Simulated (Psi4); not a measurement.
# [BH4]− (SMILES [H][B-]([H])([H])[H]) at B3LYP/6-31G(d) (Cartesian functions)

What is the energy change on altering one bond length of [BH4]− at B3LYP/6-31G* (Cartesian functions)? 

The results are computed with Psi4 1.11.

## Step 1: Starting point

[BH4]− has 5 atoms, charge -1, and is taken as a singlet. As SMILES, `[H][B-]([H])([H])[H]`. Geometry: relaxed at GFN2-xTB.

Bond lengths: B1–H2 1.229 Å, B1–H3 1.229 Å, B1–H4 1.229 Å, B1–H5 1.229 Å. Angles: H2–B1–H3 109.5°, H2–B1–H4 109.5°, H2–B1–H5 109.5°, H3–B1–H4 109.5°, H3–B1–H5 109.5°, H4–B1–H5 109.5°.

## Step 2: Energy and forces at B3LYP/6-31G(d) (Cartesian functions)

calc.py reads:

```python
import psi4

psi4.set_memory(1600000000)
psi4.set_num_threads(1)
psi4.core.set_output_file('psi4.out', False)

mol = psi4.geometry("""
-1 1
B      0.00000000    -0.00035905    -0.00009449
H      0.02244995    -0.03889056     2.32270017
H      2.18197227     0.02237436    -0.79521565
H     -1.11040307     1.90448489    -0.73238226
H     -1.09401915    -1.88760963    -0.79498888
units bohr
symmetry c1
no_reorient
no_com
""")

options = {'basis': '6-31G*', 'puream': False, 'e_convergence': 1e-09, 'd_convergence': 1e-08, 'scf_type': 'pk', 'dft_radial_points': 99, 'dft_spherical_points': 590}
psi4.set_options(options)

energy_value, wavefunction = psi4.gradient('b3lyp', return_wfn=True)
print('gradient / Eh bohr^-1')
print(energy_value.np.round(6))
print(f'energy = {wavefunction.energy():.10f} Eh')
```

Run with:

```bash
python calc.py
```

psi4.out:

```text
[...]
  Running in c1 symmetry.
[...]
  Nuclear repulsion =   10.192673180337890
[...]
  Multiplicity = 1
[...]
  Nalpha       = 5
  Nbeta        = 5
[...]
    Number of basis functions: 23
[...]
   @RKS iter   1:   -27.05363023292030   -3.27431e-01   2.25340e-02 DIIS/ADIIS
[...]
   @RKS iter   8:   -27.24690076458459   -1.06581e-13   7.45986e-10 DIIS
[...]
    Orbital Energies [Eh]
    ---------------------
    Doubly Occupied:
       1A     -6.416024     2A     -0.226903     3A     -0.032016
       4A     -0.031949     5A     -0.031915
[...]
  @RKS Final Energy:   -27.24690076458459
   => Energetics <=
    Nuclear Repulsion Energy =             10.1926731803378896
    One-Electron Energy =                 -58.0288907010522195
    Two-Electron Energy =                  25.2693326142321411
    DFT Exchange-Correlation Energy =      -4.6800158581024025
    Empirical Dispersion Energy =           0.0000000000000000
    VV10 Nonlocal Energy =                  0.0000000000000000
    Total Energy =                        -27.2469007645845878
[...]
 Multipole Moments:
 ------------------------------------------------------------------------------------
     Multipole            Electronic (a.u.)      Nuclear  (a.u.)        Total (a.u.)
 ------------------------------------------------------------------------------------
 L = 1.  Multiply by 2.5417464519 to convert [e a0] to [Debye]
 Dipole X            :          0.0000302            0.0000000            0.0000302
 Dipole Y            :          0.0009044           -0.0014362           -0.0005318
 Dipole Z            :          0.0000148           -0.0003591           -0.0003443
 Magnitude           :                                                    0.0006342
[...]
  -Total Gradient:
     Atom            X                  Y                   Z
    ------   -----------------  -----------------  -----------------
       1        0.000009060371    -0.000237068397    -0.000124697615
       2       -0.000045011513     0.000069650537    -0.004604867585
       3       -0.004473959034    -0.000039309871     0.001620089891
       4        0.002205244019    -0.003770085071     0.001436284268
       5        0.002304622914     0.003976854691     0.001673146277
[...]
```

The script printed:

```text
gradient / Eh bohr^-1
[[ 9.000e-06 -2.370e-04 -1.250e-04]
 [-4.500e-05  7.000e-05 -4.605e-03]
 [-4.474e-03 -3.900e-05  1.620e-03]
 [ 2.205e-03 -3.770e-03  1.436e-03]
 [ 2.305e-03  3.977e-03  1.673e-03]]
energy = -27.2469007646 Eh
```

It took 5.1 s on 1 thread of Intel Xeon 6975P-C (Granite Rapids), shared host; peak memory 0.42 GiB.

## Step 3: The distorted shape, same level

input.json reads:

```json
{
  "schema_name": "qcschema_input",
  "schema_version": 1,
  "molecule": {
    "schema_name": "qcschema_molecule",
    "schema_version": 2,
    "symbols": ["B", "H", "H", "H", "H"],
    "geometry": [0.8752191, 1.50944709, 0.63582292, 0.89766904, 1.47091557, 2.95861758, 3.05719137, 1.53218049, -0.15929824, -0.23518398, 3.41429102, -0.09646485, -1.09401915, -1.88760963, -0.79498888],
    "molecular_charge": -1,
    "molecular_multiplicity": 1,
    "fix_symmetry": "c1",
    "fix_com": true,
    "fix_orientation": true
  },
  "driver": "gradient",
  "model": {
    "method": "b3lyp",
    "basis": "6-31G*"
  },
  "keywords": {
    "puream": false,
    "e_convergence": 1e-09,
    "d_convergence": 1e-08,
    "scf_type": "pk",
    "dft_radial_points": 99,
    "dft_spherical_points": 590,
    "scf_properties": ["LOWDIN_CHARGES", "QUADRUPOLE", "WIBERG_LOWDIN_INDICES"]
  }
}
```

Run with:

```bash
psi4 --qcschema input.json -n 1 --memory 1600MB
```

stdout:

```text
[...]
  Running in c1 symmetry.
[...]
  Nuclear repulsion =    8.998392957011783
[...]
  Multiplicity = 1
[...]
  Nalpha       = 5
  Nbeta        = 5
[...]
    Number of basis functions: 23
[...]
   @RKS iter   1:   -26.99172350113080   -4.17494e-01   2.04962e-02 DIIS/ADIIS
[...]
   @RKS iter   9:   -27.16782895909139   -9.87654e-13   6.32593e-10 DIIS
[...]
    Orbital Energies [Eh]
    ---------------------
    Doubly Occupied:
       1A     -6.509572     2A     -0.254137     3A     -0.079671
       4A     -0.079629     5A      0.022549
[...]
  @RKS Final Energy:   -27.16782895909139
   => Energetics <=
    Nuclear Repulsion Energy =              8.9983929570117827
    One-Electron Energy =                 -55.2257787368434876
    Two-Electron Energy =                  23.6411109839089164
    DFT Exchange-Correlation Energy =      -4.5815541631685992
    Empirical Dispersion Energy =           0.0000000000000000
    VV10 Nonlocal Energy =                  0.0000000000000000
    Total Energy =                        -27.1678289590913877
[...]
 Multipole Moments:
 ------------------------------------------------------------------------------------
     Multipole            Electronic (a.u.)      Nuclear  (a.u.)        Total (a.u.)
 ------------------------------------------------------------------------------------
 L = 1.  Multiply by 2.5417464519 to convert [e a0] to [Debye]
 Dipole X            :         -7.1806994            7.0017528           -0.1789466
 Dipole Y            :        -12.3861552           12.0770129           -0.3091423
 Dipole Z            :         -5.2173000            5.0869802           -0.1303198
 Magnitude           :                                                    0.3802290
 L = 2.  Multiply by 1.3450342976 to convert [e a0^2] to [Debye ang]
 Quadrupole XX       :        -26.3836075           15.2344605          -11.1491469
 Quadrupole XY       :        -15.4105530           13.8721435           -1.5384095
[...]
  -Total Gradient:
     Atom            X                  Y                   Z
    ------   -----------------  -----------------  -----------------
       1        0.002200779559     0.003525037861     0.001459147442
       2        0.005658471378     0.009771310693     0.003624505207
       3        0.005051234965     0.009777390060     0.004330677885
       4        0.005901057764     0.009373050094     0.004252132954
       5       -0.018811519941    -0.032446836423    -0.013666444874
[...]
```

The result, in JSON:

```text
{
 "driver": "gradient",
 "model": {
  "method": "b3lyp",
  "basis": "6-31G*"
 },
 "success": true,
 "return_result": [0.002200779558682045, 0.003525037860937316, 0.0014591474417080114, 0.005658471377872678, 0.009771310693413755, 0.003624505206567985, 0.00505123496456461, 0.009777390059854847, 0.004330677884750493, 0.00590105776420264, 0.009373050094422353, 0.004252132953941397, -0.01881151994087596, -0.03244683642341177, -0.013666444874377135],
 "properties": {
  "calcinfo_nbasis": 23,
  "calcinfo_nmo": 23,
  "calcinfo_nalpha": 5,
  "calcinfo_nbeta": 5,
  "calcinfo_natom": 5,
  "nuclear_repulsion_energy": 8.998392957011783,
  "return_energy": -27.167828959091388,
  "return_gradient": [0.002200779558682045, 0.003525037860937316, 0.0014591474417080114, 0.005658471377872678, 0.009771310693413755, 0.003624505206567985, 0.00505123496456461, 0.009777390059854847, 0.004330677884750493, 0.00590105776420264, 0.009373050094422353, 0.004252132953941397, -0.01881151994087596, -0.03244683642341177, -0.013666444874377135],
  "scf_one_electron_energy": -55.22577873684349,
  "scf_two_electron_energy": 23.641110983908916,
  "scf_xc_energy": -4.581554163168599,
  "scf_dipole_moment": [-0.17894664317966846, -0.3091422832195523, -0.13031979670438965],
  "scf_total_energy": -27.167828959091388,
  "scf_total_gradient": [0.002200779558682045, 0.003525037860937316, 0.0014591474417080114, 0.005658471377872678, 0.009771310693413755, 0.003624505206567985, 0.00505123496456461, 0.009777390059854847, 0.004330677884750493, 0.00590105776420264, 0.009373050094422353, 0.004252132953941397, -0.01881151994087596, -0.03244683642341177, -0.013666444874377135],
  "scf_iterations": 9
 }
}
```

Run time: 5.4 s. Hardware: 1 thread of Intel Xeon 6975P-C (Granite Rapids), shared host; peak memory 0.42 GiB.

## Step 4: What came out

Level: B3LYP/6-31G* (Cartesian functions).

```
                                                              quantity         value
                                             first shape: total energy  -27.24690 Eh
                                              first shape: HOMO energy      -0.87 eV
                                              first shape: LUMO energy      11.41 eV
    first shape: HOMO–LUMO gap (to an unbound level, set by the basis)      12.28 eV
                                 first shape: largest force on an atom    0.252 eV/Å
                                         distorted shape: total energy  -27.16783 Eh
                                          distorted shape: HOMO energy       0.61 eV
                                          distorted shape: LUMO energy       6.47 eV
distorted shape: HOMO–LUMO gap (to an unbound level, set by the basis)       5.86 eV
                             distorted shape: largest force on an atom    2.053 eV/Å
     energy change with the B1–H5 bond stretched from 1.229 to 2.211 Å      2.152 eV
```

With the B1–H5 bond stretched from 1.229 to 2.211 Å the energy rises by 2.15 eV (50 kcal/mol). The first shape isn't relaxed at this level, so the change isn't measured from a minimum. The largest force (first shape) is 0.25 eV/Å: the shape isn't a stationary point for this species at this level. The HOMO (distorted shape) lies at positive energy, 0.61 eV; only total energies tell whether the electron is bound.
